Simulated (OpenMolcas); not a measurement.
# CCSD(T)/def2-TZVPPD run of F2 (fluorine), part 2 of 2

OpenMolcas 26.06.

## Step 3: The triplet

File job.inp:

```
&GATEWAY
BasLib
$CurrDir
Coord
2
bohr
F     -1.10341108     0.40137783    -0.55746921
F      1.10341108    -0.40137783     0.55746921
Basis
def2-TZVPPD
Group
NoSym
&SEWARD
&SCF
UHF
Spin
3
PrOrbitals
0
&RASSCF
FileOrb
$Project.UnaOrb
Spin
3
Nactel
2 0 0
Inactive
8
Ras2
2
OutOrbitals
Canonical
OrbListing
Nothing
&MOTRA
JobIph
Frozen
2
&CCSDT
CCT
Triples
3
Iterations
50
Extrapolation
5 4
```

The basis set def2-TZVPPD is read from a file made from the Basis Set Exchange's data (not shown).

Launch:

```
$ export MOLCAS_MEM=1860
$ pymolcas job.inp > job.log
```

The program printed:

```text
--- Start Module: gateway ---

                                              &GATEWAY

                       available to each process: 1.9 GB of memory, 1 thread

 Basis Set     1 Label: F.DEF2-TZVPPD
 Basis set is read from library:.
 basistype.tbl is not found

++    Symmetry information:
      ---------------------

                    Character Table for C1

                             E
                    a        1  x, y, xy, Rz, z, xz, Ry, yz, Rx, I
--

++    Basis set information:
      ----------------------

      Basis set label: F.DEF2-TZVPPD.........

      Electronic valence basis set:
      ------------------
      Associated Effective Charge   9.000000 au
      Associated Actual Charge      9.000000 au
      Nuclear Model: Point charge

      Shell  nPrim  nBasis  Cartesian Spherical Contaminant
         s      12       6        X
         p       7       4        X
         d       3       3                 X
         f       1       1                 X
--

++    Molecular structure info:
      -------------------------

                    ************************************************
                    **** Cartesian Coordinates / bohr, angstrom ****
                    ************************************************

     Center  Label                x              y              z                     x              y              z
        1      F1              -1.103411       0.401378      -0.557469             -0.583900       0.212400      -0.295000
        2      F2               1.103411      -0.401378       0.557469              0.583900      -0.212400       0.295000
--

            Nuclear Potential Energy             31.15945081 au

--- Stop Module: gateway /rc=_RC_ALL_IS_WELL_ ---

--- Start Module: seward ---

                                              &SEWARD

                       available to each process: 1.9 GB of memory, 1 thread

               SEWARD will generate:
                  Multipole Moment integrals up to order  2
                  Kinetic Energy integrals
                  Nuclear Attraction integrals (point charge)
                  One-Electron Hamiltonian integrals
                  Velocity integrals
                  Orbital angular momentum around (  0.0000   0.0000   0.0000 )
                  Velocity quadrupole around (  0.0000   0.0000   0.0000 )
                  Two-Electron Repulsion integrals

                   Integrals are discarded if absolute value <: 1.00E-14
                   Integral cutoff threshold is set to       <: 1.00E-16

            Nuclear Potential Energy             31.15945081 au

      Basis set specifications :
      Symmetry species         a
      Basis functions           80

--- Stop Module: seward /rc=_RC_ALL_IS_WELL_ ---
--- Module seward spent 2 seconds ---

--- Start Module: scf ---

                                                &SCF

                       available to each process: 1.9 GB of memory, 1 thread

++    Input section:
      --------------

      Header of the integral files:

      Cartesian coordinates in angstrom:
      -----------------------------------------------------
      No.  Label        X            Y            Z
      -----------------------------------------------------
       1   F1        -0.58390000   0.21240000  -0.29500000
       2   F2         0.58390000  -0.21240000   0.29500000
      -----------------------------------------------------
      Nuclear repulsion energy =   31.15945081
--

++    Orbital specifications:
      -----------------------

      Symmetry species               1
                                     a
      Frozen orbitals                0
      Start temperature = 0.500
      End temperature   = 0.010
      Temperature Factor= 0.460
      Deleted orbitals               0
      Total number of orbitals      80
      Number of basis functions     80
--

      Molecular charge                           0.000

++    Optimization specifications:
      ----------------------------

      SCF Algorithm: Conventional USCF
      D(i)-D(i-1) density differences are used
      Number of density matrices in core                 5
      Maximum number of NDDO SCF iterations            400
      Maximum number of HF SCF iterations              400
      Threshold for SCF energy change             1.00E-09
      Threshold for density matrix                1.00E-04
      Threshold for Fock matrix                   1.50E-04
      Threshold for linear dependence             1.00E-09
      Threshold at which DIIS is turned on        1.50E-01
      Maximum depth in the DIIS procedure                5
      Maximum depth in the BFGS Hessian update          30
      Threshold at which QNR/C2DIIS is turned on  7.50E-02
      Threshold for Norm(delta) (QNR/C2DIIS)      1.00E-03
      All orbitals punched on: UHFORB
--

      Input vectors read from INPORB
      Orbital file label: *Guess orbitals

++ Convergence information
                               UHF SCF        iterations: Energy and convergence statistics

[... 20 lines left out ...]
       Convergence after  20 Iterations
[... 3 lines left out ...]
 *                                             SCF/KS-DFT Program, Final results                                             *
 *                                                       Final Results                                                       *
[... 37 lines left out ...]
      Title: Natural orbitals
[... 65 lines left out ...]
      Dipole Moment (debye):
[... 32 lines left out ...]
      Nuclear repulsion energy =   31.15945081
[... 59 lines left out ...]
      Title:UHF natural orbitals
[... 7 lines left out ...]
                                         RASSCF iterations: Energy and convergence statistics
[... 9 lines left out ...]
      Convergence after  8 iterations
[... 7 lines left out ...]
      Note: transformation to natural orbitals
[... 2 lines left out ...]
      printout of CI-coefficients larger than  0.05 for root  1
      energy=    -198.624625
      conf/sym  11     Coeff  Weight
[... 2 lines left out ...]
      Natural orbitals and occupation numbers for root  1
[... 3 lines left out ...]
      *                                                    Final results                                                     *
[... 2 lines left out ...]
++    Final optimization conditions:
[... 3 lines left out ...]
      RASSCF energy for state  1                   -198.62462525
[... 9 lines left out ...]
      Final state energy(ies):
[... 2 lines left out ...]
::    RASSCF root number  1 Total energy:   -198.62462525
      Von Neumann Entropy (Root   1) =  1.00000
[... 28 lines left out ...]
      Dipole Moment (debye):
[... 27 lines left out ...]
      Natural orbitals for root   1 are written to the RASORB.1 file
      Spin density orbitals for root   1 are written to the SPDORB.1 file
[... 10 lines left out ...]
      *** WARNING: Default frozen orbitals is overwritten by user input.
[... 14 lines left out ...]
      Nuclear repulsion energy =   31.15945081
[... 36 lines left out ...]
      Wave function specifications from previous RASSCF:
      --------------------------------------------------

      Number of closed shell electrons          16
      Number of electrons in active shells       2
      Max number of holes in RAS1 space          0
      Max number of electrons in RAS3 space      0
      Number of inactive orbitals                8
      Number of active orbitals                  2
      Number of secondary orbitals              70
      Spin quantum number                      1.0
      State symmetry                             1
      Number of configuration state fnc.         1
      Number of root(s) available                1
      CI root used                               1
      This is a high spin open shell RHF reference function

      Orbital specifications from previous RASSCF:
      --------------------------------------------

      Symmetry species                           1
      Frozen orbitals                            0
      Inactive orbitals                          8
      Active orbitals                            2
      Secondary orbitals                        70
      Deleted orbitals                           0
      Number of basis functions                 80

      SCF energy:   -198.62462525
      -----------

      Required WRK size-sum :              1491192

      Wave function specifications:
      -----------------------------

      Spin mutiplicity                           3
      State symmetry                             1

      Orbital specifications:
      -----------------------

      Symmetry species                           1
      Total no. of orbitals                     78
      No. of occupied orbitals with alpha spin   8
      No. of occupied orbitals with beta spin    6
      No. of virtual orbitals with alpha spin   70
      No. of virtual orbitals with beta spin    72

      Methods and options:
      --------------------

      Max no. of iterations                  50
      Type of denominators                  diagonal Fock matrix elements
      energy convergence criterium                0.00000010000000

 DIIS EXTRAPOLATION USED     : YES
 FIRST ITERATION OF EXT.     :  5
 EXTRAPOLATION CYCLE         :  4

 SPIN ADAPTATION             : NONE
 RST. INF. WILL BE SAVED IN  : RSTART
 PREFERENCE MATRIX MULT.     : NORMAL
 DENOMINATOR SHIFT FOR OCC.  :      0.00000
 DENOMINATOR SHIFT FOR VIRT. :      0.00000
 LEVEL OF OUTPUT PRINTING    : MINIMAL
 INPUT/OUTPUT HANDLING       : Standard SQ
 MATRIX OPERATIONS           : ESSL

  nProcs, myRank                    1                    0
  Basic Work space requirements    :              1969245
  Max Size            232498275
  Final Work space requirements    :              2297781
  Allocation of work space   : Done

      Iteration       Total enegy      Corr. energy      Difference
          1         -199.16212059      -0.53749534      -0.53749534
          2         -199.12950523      -0.50487998       0.03261536
          3         -199.15069472      -0.52606947      -0.02118949
[... 8 lines of this table left out ...]
         12         -199.14859130      -0.52396605       0.00000010
      Convergence after                    13  Iterations

      Total energy (diff) :    -199.14859130       0.00000010
      Correlation energy  :        -0.5239660494431
      Reference energy    :      -198.6246252497437
      E1aa   contribution :      -0.00780017
      E1bb   contribution :      -0.00607747
      E2aaaa contribution :      -0.06342329
      E2bbbb contribution :      -0.07855076
      E2abab contribution :      -0.36811436

 Five largest amplitudes of :T1aa
  SYMA   SYMB   SYMI   SYMJ     A      B      I      J     VALUE
    1      0      1      0     20      0      5      0    -0.0372028395
    1      0      1      0      1      0      8      0     0.0222193671
    1      0      1      0     38      0      5      0     0.0170419173
    1      0      1      0      2      0      5      0     0.0168382349
    1      0      1      0     39      0      3      0     0.0168180196
 Euclidian norm is :     0.0668782247

 Five largest amplitudes of :T1bb
  SYMA   SYMB   SYMI   SYMJ     A      B      I      J     VALUE
    1      0      1      0     22      0      5      0     0.0280824738
    1      0      1      0      4      0      5      0    -0.0271483456
    1      0      1      0     21      0      4      0     0.0245304026
    1      0      1      0      5      0      4      0     0.0235462594
    1      0      1      0      2      0      2      0    -0.0175249708
 Euclidian norm is :     0.0696615285

 Five largest amplitudes of :T2aaaa
  SYMA   SYMB   SYMI   SYMJ     A      B      I      J     VALUE
    1      1      1      1     33     32      7      6     0.0087766128
    1      1      1      1     30     29      5      4    -0.0086487031
    1      1      1      1     20     19      5      4    -0.0085930406
    1      1      1      1     31     28      4      3     0.0083157049
    1      1      1      1     31     27      5      3     0.0078288682
 Euclidian norm is :     0.0942760905

 Five largest amplitudes of :T2bbbb
  SYMA   SYMB   SYMI   SYMJ     A      B      I      J     VALUE
    1      1      1      1      2      1      5      3     0.1462876302
    1      1      1      1     21      1      6      5    -0.0306920802
    1      1      1      1     21      2      6      3    -0.0233897866
    1      1      1      1      2      1      5      1    -0.0219738669
    1      1      1      1      5      1      6      5    -0.0193133909
 Euclidian norm is :     0.1782126982

 Five largest amplitudes of :T2abab
  SYMA   SYMB   SYMI   SYMJ     A      B      I      J     VALUE
    1      1      1      1     20      1      7      5     0.0471658273
    1      1      1      1     19      1      6      5    -0.0343166158
    1      1      1      1      2      1      7      5    -0.0277451242
    1      1      1      1     19      2      6      3    -0.0263881842
    1      1      1      1     20      2      7      3     0.0239238258
 Euclidian norm is :     0.2622443700

      Happy Landing!

  **********************************
   Triples Contribution Calculation
  **********************************

 NORB  78
 NOA    8
 NOB    6
 NVA   70
 NVB   72

 NUMBER OF IRREPS             :  1
 MULTIPLICITY                 :  3
 OVERALL SYMMETRY STATE       :  1
 METHOD                       : CCSD+T(CCSD)+<T3(1)WT1>+<T3(1)UT2> = CCSD(T)
 TYPE OF DENOMINATOR          : DIAGONAL
 SPIN ADAPTATION             : NONE
 CCSD RESULTS LOAD FROM FILE : RSTART
 PREFERENCE MATRIX MULT.     : NORMAL
 DENOMINATOR SHIFT FOR OCC.  :  0.00000E+00
 DENOMINATOR SHIFT FOR VIRT. :  0.00000E+00
 LEVEL OF OUTPUT PRINTING    : MINIMAL
 INPUT/OUTPUT HANDLING       : Standard SQ
 MATRIX HANDLING             : ESSL
 IJ CYCLE SEGMENTED          : NO

  Work space requirements :              2488196
  Allocation of work space : Done
       CCSD     =      -199.1485912991868
       T3 corr. =        -0.0181591065112
       CCSD + T3=      -199.1667504056980
  T3 energy decomposition into spin parts
  Eaaa =  -3.1396562781863771E-004
  Eaab =  -6.3329727734348007E-003
  Eabb =  -1.0160240685033638E-002
  Ebbb =  -1.3519274249356073E-003

      Happy Landing!

--- Stop Module: ccsdt /rc=_RC_ALL_IS_WELL_ ---
--- Module ccsdt spent 18 seconds ---

.##################.
.# Happy landing! #.
.##################.

    Timing: Wall=32.89 User=27.72 System=4.35
```

Run time: 33 s. Hardware: 1 thread of Intel Xeon Platinum 8488C (Sapphire Rapids), shared host; peak memory 0.45 GiB.

## Step 4: What came out

What follows sums up all 2 parts.

At CCSD(T)/def2-TZVPPD, 2 core orbitals frozen:

| quantity | value |
| --- | --- |
| singlet: total energy | -199.30911 Eh |
| singlet: dipole moment (mean-field density) | 0.00 D |
| singlet: HOMO energy (Hartree–Fock orbitals) | -17.96 eV |
| singlet: LUMO energy (Hartree–Fock orbitals) | 1.99 eV |
| singlet: HOMO–LUMO gap (Hartree–Fock orbitals) | 19.96 eV |
| singlet: correlation energy (2 core orbitals frozen) | -540.2 mEh |
| singlet: (T) correction | -17.45 mEh |
| triplet: total energy | -199.16675 Eh |
| triplet: (T) correction | -18.16 mEh |
| vertical energy of the triplet above the singlet | 3.874 eV |

**Reading.** At this shape the triplet lies 3.87 eV (89 kcal/mol) above the singlet. The triples (singlet) make up 3.2 % of the correlation energy.
